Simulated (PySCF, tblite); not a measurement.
# C₃H₇N: bond homolysis

Wanted: bond homolysis for C₃H₇N (`CN1CC1`).

Programs: tblite 0.8.0 and PySCF 2.14.0, with routines of our own; each step states its level. All values are computed. Atoms count from 0.

## 1. The system as given

11 atoms, charge 0, multiplicity 1; geometry from: start built from the parent or by distance geometry.

## 2. Optimising the geometry with GFN2-xTB

What the job is given:

```
{"job": {"kind": "relax", "xc": "GFN2-xTB", "basis": "xTB"}, "charge": 0, "multiplicity": 1}
C      1.407500     0.274500     0.090300
N      0.054300     0.458300    -0.455500
C     -1.080700     0.399500     0.401700
C     -0.798900    -0.705800    -0.604500
H      1.974300    -0.485800    -0.449800
H      1.302300     0.084400     1.162700
H      1.953200     1.243100    -0.068700
H     -1.060600     0.053100     1.439400
H     -1.908900     1.074300     0.067400
H     -0.325000    -1.637400    -0.198700
H     -1.506700    -0.752900    -1.436400
```

Started as:

```
> OMP_NUM_THREADS=1 python redox_run.py task.json out
```

One launch serves the whole session: the jobs run in the order shown.

The program printed:

```text
step      E/eV     max force
  0    -350.09982    1.568
  1    -350.22307    0.922
  2    -350.30327    0.583
  3    -350.33076    0.496
  4    -350.36149    0.586
  5    -350.38360    0.484
  6    -350.39964    0.262
  7    -350.40657    0.198
  8    -350.41067    0.193
  9    -350.41301    0.153
 10    -350.41450    0.089
 11    -350.41551    0.100
 12    -350.41642    0.088
 13    -350.41725    0.092
 14    -350.41796    0.080
 15    -350.41871    0.106
 16    -350.41974    0.113
 17    -350.42115    0.135
 18    -350.42272    0.127
 19    -350.42430    0.115
 20    -350.42624    0.183
 21    -350.42916    0.239
 22    -350.43355    0.270
 23    -350.43864    0.212
 24    -350.44305    0.171
 25    -350.44607    0.162
 26    -350.44842    0.233
 27    -350.45143    0.193
 28    -350.45474    0.131
 29    -350.45819    0.096
 30    -350.45897    0.100
 31    -350.46013    0.099
 32    -350.46088    0.080
 33    -350.46182    0.090
 34    -350.46264    0.079
 35    -350.46297    0.062
 36    -350.46344    0.049
 37    -350.46385    0.051
 38    -350.46411    0.037
 39    -350.46421    0.023
 40    -350.46426    0.024
 41    -350.46433    0.028
 42    -350.46444    0.031
 43    -350.46452    0.026
 44    -350.46456    0.011
 45    -350.46457    0.008
```

Along the way: (not every step is listed)

```
step  energy from step 0 (eV)  largest force (eV/Å)
   0                   0.0000                1.5684
   1                  -0.1232                0.9216
   2                  -0.2034                0.5828
   3                  -0.2309                0.4965
   4                  -0.2617                0.5859
   5                  -0.2838                0.4841
   6                  -0.2998                0.2616
   7                  -0.3067                0.1978
   8                  -0.3108                0.1934
  11                  -0.3157                0.1003
  14                  -0.3181                0.0799
  17                  -0.3213                0.1350
  20                  -0.3264                0.1825
  23                  -0.3388                0.2123
  26                  -0.3486                0.2328
  29                  -0.3584                0.0959
  32                  -0.3611                0.0799
  35                  -0.3631                0.0618
  38                  -0.3643                0.0372
  40                  -0.3644                0.0240
  41                  -0.3645                0.0279
  42                  -0.3646                0.0307
  43                  -0.3647                0.0264
  44                  -0.3647                0.0112
  45                  -0.3647                0.0082
```

Close pairs (by a distance rule), those that changed most:

```
  bond  before (Å)  after (Å)  change (Å)
 C2–C3       1.521      1.479      -0.042
 C2–H8       1.119      1.081      -0.038
 C3–H9       1.121      1.086      -0.035
 C0–H6       1.123      1.090      -0.033
 C0–N1       1.471      1.441      -0.030
 N1–C2       1.424      1.440      +0.016
C3–H10       1.093      1.081      -0.012
 N1–C3       1.451      1.440      -0.011
```

The final coordinates are the input of the step that follows.

## 3. Vibrational analysis with GFN2-xTB

What the job is given:

```
{"job": {"kind": "ir", "xc": "GFN2-xTB", "basis": "xTB"}, "charge": 0, "multiplicity": 1}
C      1.363562     0.266784     0.064648
N      0.064915     0.394119    -0.545604
C     -1.084542     0.441183     0.320004
C     -0.810316    -0.748725    -0.514044
H      2.050366    -0.161488    -0.665419
H      1.360959    -0.368001     0.962811
H      1.720010     1.259981     0.338526
H     -0.933841     0.357763     1.392090
H     -1.859846     1.134139     0.024811
H     -0.472698    -1.653501    -0.017666
H     -1.387720    -0.916913    -1.412084
```

The program printed:

```text
mode    cm-1     km/mol
  1     194.4      0.73
  2     371.4      1.34
  3     378.1      4.69
  4     791.0      4.94
  5     870.6     15.31
  6     958.0      0.00
  7     965.8      0.17
  8    1037.5      2.32
  9    1065.7      1.25
 10    1068.8      0.32
 11    1119.5      0.28
 12    1130.1      7.12
 13    1165.0      1.50
 14    1218.4     17.78
 15    1361.0      6.85
 16    1409.4      2.89
 17    1437.9      0.78
 18    1481.9      1.05
 19    1488.4     10.62
 20    1490.6      3.72
 21    2870.8     84.20
 22    3003.3      7.55
 23    3008.6     52.97
 24    3011.3     26.98
 25    3015.6     76.47
 26    3070.8     24.36
 27    3078.1     48.83
ZPE 251.586  H(298)-E 265.892  G(298)-E 182.247 kJ/mol  S 280.55 J/(mol K)
```

Which atoms move in the most intense modes:

```
cm⁻¹  km/mol                               atoms
 871    15.3  C0 22 %, N1 16 %, C3 11 %, C2 11 %
1218    17.8           N1 32 %, C0 13 %, H5 12 %
2871    84.2                             H5 93 %
3009    53.0           H7 38 %, H9 34 %, H6 16 %
3011    27.0                    H4 58 %, H6 32 %
3016    76.5                    H7 44 %, H9 43 %
3071    24.4                   H8 55 %, H10 38 %
3078    48.8                   H10 54 %, H8 37 %
```

## 4. Optimising the geometry at PBE0-D3(BJ)/def2-SVP

Settings changed since step 3:

```diff
@@ -1,2 +1,2 @@
-{"job": {"kind": "ir", "xc": "GFN2-xTB", "basis": "xTB"}, "charge": 0, "multiplicity": 1}
+{"job": {"xc": "PBE0", "basis": "def2-SVP", "d3": "d3bj", "grid": 1, "kind": "geom"}, "charge": 0, "multiplicity": 1}
 C      1.363562     0.266784     0.064648
```

The program printed:

```text
step   0  E = -172.90176667  max force = 0.009845
step   1  E = -172.90273968  max force = 0.002089
step   2  E = -172.90275381  max force = 0.000058
optimisation converged
```

It took 6.7 s on 1 thread of Arm Neoverse V1, shared host.

Relaxation path:

```
step  energy from step 0 (eV)  largest force component (eV/Å)
   0                   0.0000                          0.5063
   1                  -0.0265                          0.1074
   2                  -0.0269                          0.0030
```

Distances of close pairs at the start and the end, largest changes first:

```
  bond  before (Å)  after (Å)  change (Å)
C3–H10       1.081      1.096      +0.015
 C2–H8       1.081      1.096      +0.015
 C3–H9       1.086      1.099      +0.013
 C2–H7       1.086      1.099      +0.013
 C0–H5       1.100      1.112      +0.012
 C0–H4       1.090      1.101      +0.011
 C0–H6       1.090      1.101      +0.011
 C2–C3       1.479      1.485      +0.006
```

The next job starts from the end point, and lists it.

```
                         at the end point                 value
  point group (found at 0.08 Å tolerance)                    Cs
rotational constants (GHz, main isotopes)  16.780, 7.250, 6.143
                        dipole moment (D)                  1.18
```

## 5. Harmonic vibrations (C3H7N): PBE0-D3(BJ)/def2-SVP

What the job is given:

```
{"job": {"xc": "PBE0", "basis": "def2-SVP", "d3": "d3bj", "grid": 2, "kind": "hessian"}, "charge": 0, "multiplicity": 1}
C      1.356086     0.262864     0.056571
N      0.060932     0.397910    -0.558043
C     -1.084524     0.454510     0.312737
C     -0.814738    -0.744556    -0.520716
H      2.063861    -0.177361    -0.662707
H      1.350924    -0.375251     0.967397
H      1.737197     1.256180     0.339780
H     -0.917249     0.352211     1.394204
H     -1.873388     1.163802     0.038711
H     -0.467626    -1.644750     0.005728
H     -1.399064    -0.942976    -1.426091
```

The program printed:

```text
coarse grid: 8664 points
cycle   1  E = -172.8635009700  dE =  4.068e-01  |g| = 2.389e-01  |ddm| = 3.183e+00
cycle   2  E = -172.8652184085  dE = -1.717e-03  |g| = 2.423e-01  |ddm| = 6.481e-01
cycle   3  E = -172.8799446679  dE = -1.473e-02  |g| = 5.447e-02  |ddm| = 3.382e-01
cycle   4  E = -172.8804804445  dE = -5.358e-04  |g| = 1.829e-02  |ddm| = 5.173e-02
cycle   5  E = -172.8805502790  dE = -6.983e-05  |g| = 4.065e-03  |ddm| = 1.679e-02
cycle   6  E = -172.8805539069  dE = -3.628e-06  |g| = 6.157e-04  |ddm| = 4.452e-03
final grid: 82224 points
cycle   7  E = -172.9027434038  dE = -1.986e-05  |g| = 6.552e-03  |ddm| = 2.047e-02
cycle   8  E = -172.9027406581  dE =  2.746e-06  |g| = 7.400e-03  |ddm| = 1.518e-02
cycle   9  E = -172.9027548943  dE = -1.424e-05  |g| = 7.234e-04  |ddm| = 8.288e-03
cycle  10  E = -172.9027550014  dE = -1.070e-07  |g| = 1.427e-04  |ddm| = 6.777e-04
cycle  11  E = -172.9027550055  dE = -4.116e-09  |g| = 2.452e-05  |ddm| = 1.323e-04
cycle  12  E = -172.9027550056  dE = -1.120e-10  |g| = 1.078e-05  |ddm| = 3.008e-05
cycle  13  E = -172.9027550056  dE = -2.927e-11  |g| = 1.166e-06  |ddm| = 9.992e-06
converged SCF energy = -172.9027550056

mode    cm-1
  1     248.7
  2     367.3
  3     383.6
  4     777.9
  5     846.1
  6     949.5
  7    1022.9
  8    1046.6
  9    1106.5
 10    1108.6
 11    1140.6
 12    1146.9
 13    1194.7
 14    1227.7
 15    1381.9
 16    1432.9
 17    1461.1
 18    1467.9
 19    1468.1
 20    1522.8
 21    2963.2
 22    3097.4
 23    3100.3
 24    3104.3
 25    3149.5
 26    3198.4
 27    3207.5
ZPE 257.932  H(298)-E 271.983  G(298)-E 188.921 kJ/mol  S 278.59 J/(mol K)
```

It took 85 s on 1 thread of Arm Neoverse V1, shared host; peak memory 1.4 GiB.

Zero-point energy 257.93 kJ/mol (xTB gave 251.59).

## 6. Single point (C₃H₇N): M06-2X/def2-TZVP

Geometry: PBE0-D3(BJ)/def2-SVP.

Settings changed since step 5:

```diff
@@ -1,2 +1,2 @@
-{"job": {"xc": "PBE0", "basis": "def2-SVP", "d3": "d3bj", "grid": 2, "kind": "hessian"}, "charge": 0, "multiplicity": 1}
+{"job": {"kind": "sp", "xc": "M06-2X", "basis": "def2-TZVP", "grid": 3}, "charge": 0, "multiplicity": 1}
 C      1.356086     0.262864     0.056571
```

The program printed:

```text
coarse grid: 37968 points
cycle   1  E = -173.1965745126  dE =  6.231e-01  |g| = 2.383e-01  |ddm| = 2.196e+00
cycle   2  E = -173.2076149577  dE = -1.104e-02  |g| = 1.362e-01  |ddm| = 3.781e-01
cycle   3  E = -173.2109312995  dE = -3.316e-03  |g| = 7.280e-02  |ddm| = 1.663e-01
cycle   4  E = -173.2119819886  dE = -1.051e-03  |g| = 1.196e-02  |ddm| = 5.061e-02
cycle   5  E = -173.2120121484  dE = -3.016e-05  |g| = 3.331e-03  |ddm| = 1.099e-02
cycle   6  E = -173.2120147822  dE = -2.634e-06  |g| = 8.274e-04  |ddm| = 2.887e-03
final grid: 124912 points
cycle   7  E = -173.2127628853  dE = -6.872e-06  |g| = 6.666e-04  |ddm| = 1.372e-02
cycle   8  E = -173.2127630153  dE = -1.300e-07  |g| = 2.442e-04  |ddm| = 1.111e-03
cycle   9  E = -173.2127630287  dE = -1.343e-08  |g| = 1.238e-04  |ddm| = 3.636e-04
cycle  10  E = -173.2127630324  dE = -3.682e-09  |g| = 3.860e-05  |ddm| = 1.286e-04
converged SCF energy = -173.2127630324
```

Run time: 10 s. Hardware: 1 thread of Arm Neoverse V1, shared host.

## 7. Optimising the geometry with GFN2-xTB

This step treats C2H4N radical, labelled `C1C[N]1` (the label fixes atoms and charge, not where charge and spin sit).

What the job is given:

```
{"job": {"kind": "relax", "xc": "GFN2-xTB", "basis": "xTB"}, "charge": 0, "multiplicity": 2}
N      0.077200     0.391800    -0.563300
C     -1.095300     0.463200     0.289700
C     -0.797300    -0.752200    -0.517500
H     -0.919700     0.366800     1.373600
H     -1.876600     1.160000     0.050000
H     -0.478600    -1.646500    -0.003100
H     -1.398600    -0.937100    -1.437100
```

The program printed:

```text
step      E/eV     max force
  0    -248.16840    1.939
  1    -248.22656    0.641
  2    -248.23618    0.269
  3    -248.24039    0.224
  4    -248.24402    0.178
  5    -248.24609    0.159
  6    -248.24762    0.121
  7    -248.24847    0.095
  8    -248.24893    0.070
  9    -248.24933    0.066
 10    -248.24985    0.082
 11    -248.25029    0.079
 12    -248.25052    0.051
 13    -248.25063    0.047
 14    -248.25075    0.036
 15    -248.25087    0.045
 16    -248.25094    0.030
 17    -248.25097    0.010
 18    -248.25098    0.013
 19    -248.25098    0.010
```

The steps of the relaxation:

```
step  energy from step 0 (eV)  largest force (eV/Å)
   0                   0.0000                1.9388
   1                  -0.0582                0.6409
   2                  -0.0678                0.2694
   3                  -0.0720                0.2238
   4                  -0.0756                0.1776
   5                  -0.0777                0.1587
   6                  -0.0792                0.1207
   7                  -0.0801                0.0954
   8                  -0.0805                0.0701
   9                  -0.0809                0.0656
  10                  -0.0815                0.0820
  11                  -0.0819                0.0791
  12                  -0.0821                0.0510
  13                  -0.0822                0.0471
  14                  -0.0824                0.0356
  15                  -0.0825                0.0455
  16                  -0.0825                0.0302
  17                  -0.0826                0.0099
  18                  -0.0826                0.0127
  19                  -0.0826                0.0097
```

Close pairs (by a distance rule), those that changed most:

```
 bond  before (Å)  after (Å)  change (Å)
N0–C1       1.452      1.413      -0.038
C2–H6       1.114      1.085      -0.029
N0–C2       1.441      1.414      -0.027
C1–H3       1.102      1.085      -0.017
C1–C2       1.489      1.478      -0.011
C1–H4       1.074      1.085      +0.011
C2–H5       1.080      1.085      +0.005
```

The final coordinates are the input of the step that follows.

## 8. Infrared spectrum with GFN2-xTB

What the job is given:

```
{"job": {"kind": "ir", "xc": "GFN2-xTB", "basis": "xTB"}, "charge": 0, "multiplicity": 2}
N      0.049459     0.366206    -0.524316
C     -1.088612     0.446913     0.310014
C     -0.820665    -0.747730    -0.517694
H     -0.917650     0.416236     1.381291
H     -1.862958     1.149025     0.018207
H     -0.450289    -1.657510    -0.056396
H     -1.398275    -0.927181    -1.418731
```

The program printed:

```text
mode    cm-1     km/mol
  1     628.2     18.66
  2     851.9      0.00
  3     960.6     61.34
  4     967.2      3.50
  5     995.7     15.44
  6    1020.4      2.63
  7    1067.4      3.24
  8    1103.9      0.00
  9    1351.2      3.55
 10    1394.1      5.93
 11    1469.5      0.03
 12    2990.3      0.00
 13    3008.4     26.07
 14    3010.1      3.27
 15    3020.8     15.71
ZPE 142.593  H(298)-E 153.667  G(298)-E 79.554 kJ/mol  S 248.58 J/(mol K)
```

The strongest bands and the atoms that carry them (share of the mass-weighted mode):

```
cm⁻¹  km/mol                               atoms
 628    18.7  H5 24 %, H4 24 %, H6 24 %, H3 24 %
 961    61.3           N0 37 %, C1 30 %, C2 30 %
 967     3.5  H3 19 %, H6 19 %, H4 19 %, H5 19 %
 996    15.4  H5 18 %, H4 18 %, H3 18 %, H6 18 %
1351     3.5  N0 20 %, H3 17 %, H4 17 %, H5 17 %
1394     5.9  H5 23 %, H6 23 %, H4 23 %, H3 23 %
3008    26.1  H5 24 %, H3 23 %, H6 22 %, H4 21 %
3021    15.7  H5 25 %, H6 25 %, H4 24 %, H3 23 %
```

## 9. Optimising the geometry at PBE0-D3(BJ)/def2-SVP

This step treats C2H4N radical, labelled `C1C[N]1` (the label fixes atoms and charge, not where charge and spin sit).

Settings changed since step 8:

```diff
@@ -1,2 +1,2 @@
-{"job": {"kind": "ir", "xc": "GFN2-xTB", "basis": "xTB"}, "charge": 0, "multiplicity": 2}
+{"job": {"xc": "PBE0", "basis": "def2-SVP", "d3": "d3bj", "grid": 1, "kind": "geom"}, "charge": 0, "multiplicity": 2}
 N      0.049459     0.366206    -0.524316
```

The program printed:

```text
step   0  E = -133.01239534  max force = 0.025014
step   1  E = -133.01384293  max force = 0.003211
step   2  E = -133.01387336  max force = 0.000355
step   3  E = -133.01387665  max force = 0.000248
optimisation converged
```

It took 5 s on 1 thread of Arm Neoverse V1, shared host.

Relaxation path:

```
step  energy from step 0 (eV)  largest force component (eV/Å)
   0                   0.0000                          1.2863
   1                  -0.0394                          0.1651
   2                  -0.0402                          0.0183
   3                  -0.0403                          0.0128
```

Distances of close pairs at the start and the end, largest changes first:

```
 bond  before (Å)  after (Å)  change (Å)
N0–C2       1.414      1.443      +0.030
N0–C1       1.413      1.443      +0.030
C1–H4       1.085      1.098      +0.013
C2–H6       1.085      1.098      +0.012
C2–H5       1.085      1.098      +0.012
C1–H3       1.085      1.098      +0.012
C1–C2       1.478      1.470      -0.007
```

The final coordinates are the input of the step that follows.

```
                         at the end point                   value
  point group (found at 0.08 Å tolerance)                     C2v
rotational constants (GHz, main isotopes)  26.904, 21.905, 14.426
                        dipole moment (D)                    1.96
                                     ⟨S²⟩                   0.754
```

(Continued in part 2 of 3.)
